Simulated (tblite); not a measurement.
C₅H₁₂N (doublet state).
Structure used (GFN2-xTB), in Å, numbered top down from 1:
```xyz
18
C5H12N angstrom
C      2.5216   -0.3127    0.2127
N      1.6379   -0.1339   -0.8643
C      0.3820   -0.7465   -0.7738
C     -0.6667    0.2022   -0.1144
C     -1.9953   -0.5261    0.0428
C     -0.8266    1.4665   -0.9479
H      3.5040   -0.5901   -0.1864
H      2.2020   -1.0599    0.9556
H      2.6712    0.6522    0.7168
H      0.0324   -0.9583   -1.7897
H      0.3982   -1.6783   -0.1804
H     -0.2822    0.4708    0.8757
H     -1.8861   -1.4140    0.6622
H     -2.3812   -0.8288   -0.9284
H     -2.7245    0.1311    0.5124
H     -1.4852    2.1717   -0.4448
H     -1.2521    1.2272   -1.9198
H      0.1419    1.9333   -1.1046
```

The geometry is computed with GFN2-xTB (gas phase). This method treats the open shell by occupation alone, without spin polarisation.

Masses are those of the commonest isotopes; rigid-rotor values at the optimised geometry. The values belong to one conformer with, in the numbering `[CH3:1][N:2][CH2:3][CH:4]([CH3:5])[CH3:6]`, C1–N2–C3–C4 91°, N2–C3–C4–C5 -177°.

(1) Give the principal moments of inertia and the rotational constants in MHz.

(2) What kind of rotor is it?

(3) Is it planar, by Δ = Ic − Ia − Ib?

(4) Give the other two planar moments, Paa and Pbb, and the rms extents of the mass along the axes.

Answers

(1) Ia = 81.03, Ib = 245.58, Ic = 281.51 u·Å²; 505379 MHz·u·Å²/I gives A = 6237, B = 2058, C = 1795 MHz.

(2) An asymmetric top: κ = (2 × 2058 − 6237 − 1795)/(6237 − 1795) = -0.88.

(3) Not planar: Δ = Ic − Ia − Ib = -45.10 u·Å². For a rigid frame Δ = −2 Σ m c², so Σ m c² = 22.55 u·Å² lies off the ab plane: 10.53 from hydrogen and 12.02 from heavier atoms. The atom farthest from that plane is 1.66 Å away.

(4) Paa = Σ m a² = (Ib + Ic − Ia)/2 = 223.03 and Pbb = Σ m b² = (Ia + Ic − Ib)/2 = 58.48 u·Å². With the mass M = 86.10 u, the rms extents √(P/M) along a, b and c are 1.61, 0.82, 0.51 Å.

For this open shell read J as N, the rotation without spin; fine and hyperfine splittings come on top. Its GFN2-xTB frequencies are all real (lowest 49 cm⁻¹). No vibrational averaging or centrifugal distortion is included, and the geometry carries the error of its method.

Wall times with 18 atoms in the input: GFN2-xTB harmonic vibrations run, 0.46 s; GFN2-xTB geometry optimisation, 0.97 s. They ran on one thread of Arm Neoverse V1. This isn't a like-for-like benchmark. The hosts were shared with other jobs, which can slow a run.
